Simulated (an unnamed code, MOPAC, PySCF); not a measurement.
Noncovalent pair: H2O (SMILES O) (first 3 atoms) with C2H2 (SMILES C#C); geometry from B3LYP-D3(BJ)/def2-TZVP, rigid monomers moved along the line of their centres of mass till O1···H6 is 2.48 Å.
(charge 0, multiplicity 1):
```json
[
 {"atom": "O", "x (Å)": "0.0845", "y (Å)": "-0.3113", "z (Å)": "-0.1099"},
 {"atom": "H", "x (Å)": "0.9437", "y (Å)": "-0.1383", "z (Å)": "-0.5090"},
 {"atom": "H", "x (Å)": "-0.5401", "y (Å)": "0.2448", "z (Å)": "-0.5874"},
 {"atom": "C", "x (Å)": "-0.0639", "y (Å)": "-0.1042", "z (Å)": "3.4242"},
 {"atom": "C", "x (Å)": "-0.0971", "y (Å)": "0.0413", "z (Å)": "4.6132"},
 {"atom": "H", "x (Å)": "-0.0326", "y (Å)": "-0.2275", "z (Å)": "2.3621"},
 {"atom": "H", "x (Å)": "-0.1277", "y (Å)": "0.1662", "z (Å)": "5.6678"}
]
```

Monomers are frozen at their geometry in the pair; levels with a basis set take the counterpoise correction. Rows marked so take none.

Frozen-core correlation. CBS(a, b) extrapolates the correlation energy as X⁻³ and adds the Hartree–Fock energy of set b. Rows in 3-21G, 6-311+G**, 6-31G* carry no dispersion term and start afresh at each structure (6-31G* with six Cartesian d functions). MP2/6-31G* freezes PySCF's default core. The state that AM1, PM3, PM7 reach isn't checked; PM7 holds dispersion and hydrogen-bond terms.

Programs: unnamed code (Gaussian basis) for Hartree–Fock, density functionals and correlated methods; MOPAC for AM1, PM3, PM7 (differences of heats of formation); PySCF for 3-21G rows, 6-311+G** rows, 6-31G* rows, the dispersion terms. Values without a source in brackets are computed.

Other levels give for the interaction energy: PBE/def2-TZVPPD -103.5; B3LYP/def2-TZVPPD -90.9; B3LYP-D3(BJ)/def2-TZVPPD -111.6; wB97M-V/def2-TZVPPD -109.7; CCSD(T)/CBS(aug-cc-pVDZ, aug-cc-pVTZ) -111.7 meV.

Common cheap choices:

```json
[
 {"level": "AM1", "interaction energy (meV)": "-63.9", "less -111.7 (CCSD(T)/CBS(aug-cc-pVDZ, aug-cc-pVTZ))": "47.7"},
 {"level": "PM3", "interaction energy (meV)": "-41.2", "less -111.7 (CCSD(T)/CBS(aug-cc-pVDZ, aug-cc-pVTZ))": "70.4"},
 {"level": "PM7", "interaction energy (meV)": "-58.5", "less -111.7 (CCSD(T)/CBS(aug-cc-pVDZ, aug-cc-pVTZ))": "53.2"},
 {"level": "BP86/6-31G* (no counterpoise)", "interaction energy (meV)": "-147.8", "less -111.7 (CCSD(T)/CBS(aug-cc-pVDZ, aug-cc-pVTZ))": "-36.1"},
 {"level": "B3LYP/3-21G (no counterpoise)", "interaction energy (meV)": "-360.4", "less -111.7 (CCSD(T)/CBS(aug-cc-pVDZ, aug-cc-pVTZ))": "-248.7"},
 {"level": "B3LYP/6-311+G** (no counterpoise)", "interaction energy (meV)": "-124.5", "less -111.7 (CCSD(T)/CBS(aug-cc-pVDZ, aug-cc-pVTZ))": "-12.8"},
 {"level": "MP2/6-31G*", "interaction energy (meV)": "-116.3", "less -111.7 (CCSD(T)/CBS(aug-cc-pVDZ, aug-cc-pVTZ))": "-4.6"},
 {"level": "MP2/6-31G* (no counterpoise)", "interaction energy (meV)": "-168.9", "less -111.7 (CCSD(T)/CBS(aug-cc-pVDZ, aug-cc-pVTZ))": "-57.2"}
]
```

The unnamed code is a first-principles code.
